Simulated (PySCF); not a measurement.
Screening by computed properties: pick the candidate that meets the target.

Each SMILES stands for a single optimised conformer of the isolated species, non-relativistic unless stated. Electronic properties by PySCF.

The conformers computed, where there is a choice (atom-mapped SMILES and torsion angles):
- `[CH2:1]=[CH:2][CH2:3][P:4]([CH3:5])[N:6]([CH3:7])[CH3:8]`: C1–C2–C3–P4 112°, C2–C3–P4–C5 -64°, C3–P4–N6–C7 161°
- `[CH2:1]=[CH:2][P:3]([CH3:4])[CH2:5][N:6]([CH3:7])[CH3:8]`: C1–C2–P3–C4 30°, C2–P3–C5–N6 -164°, P3–C5–N6–C7 -69°
- `[CH3:1][C@:2]12[CH2:3][C@:4]([C:5]([F:6])([F:7])[F:8])([CH2:9]1)[CH2:10]2`: C3–C4–C5–F6 180°
- `[CH3:1][CH2:2][c:3]1[cH:4][cH:5][s:6][c:7]1[C:8](=[O:9])[F:10]`: C1–C2–C3–C4 -95°, S6–C7–C8–O9 178°
- `[CH3:1]/[CH:2]=[P:3]\[N:4]([CH2:5][CH3:6])[CH2:7][CH3:8]`: C2–P3–N4–C5 -143°, P3–N4–C5–C6 56°, P3–N4–C7–C8 75°
- `[CH2:1]=[CH:2][CH2:3][NH2:4]`: C1–C2–C3–N4 -133°, H–N4–C3–C2 -179°, H–N4–C3–C2 62°
- `[CH3:1][CH2:2][c:3]1[cH:4][s:5][c:6]([C:7](=[O:8])[Cl:9])[cH:10]1`: C1–C2–C3–C4 90°, S5–C6–C7–O8 0°

Question: Wanted: HOMO energy between -7.5 eV and -6 eV (PBE0/pcSseg-1) and dipole moment below 2 D (PBE0/pcSseg-1), at GFN2-xTB geometries. Which candidate meets both?
A. `C=CP(C)CN(C)C` (C6H14NP)
B. `O=P` (HOP)
C. `C1[C@]2(C[C@@]1(C2)C)C(F)(F)F` (C7H9F3)
D. `C=CCP(C)N(C)C` (C6H14NP)
E. `CCc1ccsc1C(=O)F` (C7H7FOS)

Answer: A. Computed values:
| species | HOMO energy | dipole moment |
| --- | --- | --- |
| C1[C@]2(C[C@@]1(C2)C)C(F)(F)F (C7H9F3) | -9.11 eV | 3.08 D |
| CCc1ccsc1C(=O)F (C7H7FOS) | -7.58 eV | 4.27 D |
| O=P (HOP) | -7.43 eV | 2.27 D |
| C=CP(C)CN(C)C (C6H14NP) | -6.11 eV | 1.37 D |
| C=CCP(C)N(C)C (C6H14NP) | -5.60 eV | 0.80 D |

Question: Wanted: smallest rotational constant above 1 GHz (GFN2-xTB) and HOMO–LUMO gap above 6.5 eV (PBE0/pcSseg-1), at GFN2-xTB geometries. Which candidate meets both?
A. `C=CCP(C)N(C)C` (C6H14NP)
B. `C=CCN` (C3H7N)
C. `C/C=P\N(CC)CC` (C6H14NP)
D. `O=P` (HOP)
E. `CCc1cc(C(Cl)=O)sc1` (C7H7ClOS)

Answer: B. Computed values:
| species | smallest rotational constant | HOMO–LUMO gap |
| --- | --- | --- |
| CCc1cc(C(Cl)=O)sc1 (C7H7ClOS) | 0.470 GHz | 5.19 eV |
| C=CCP(C)N(C)C (C6H14NP) | 0.857 GHz | 5.79 eV |
| C/C=P\N(CC)CC (C6H14NP) | 1.037 GHz | 4.80 eV |
| C=CCN (C3H7N) | 4.098 GHz | 7.17 eV |
| O=P (HOP) | 20.165 GHz | 4.34 eV |

Time and hardware: 8 timed runs behind this (PBE0/pcSseg-1 NMR shielding; inputs of 3 to 22 atoms) took 1.7 s to 1.8 min of wall time each (median 42 s), on one thread of various Arm Neoverse and Intel Xeon processors (where recorded). Some hosts were shared, so the times are rough.
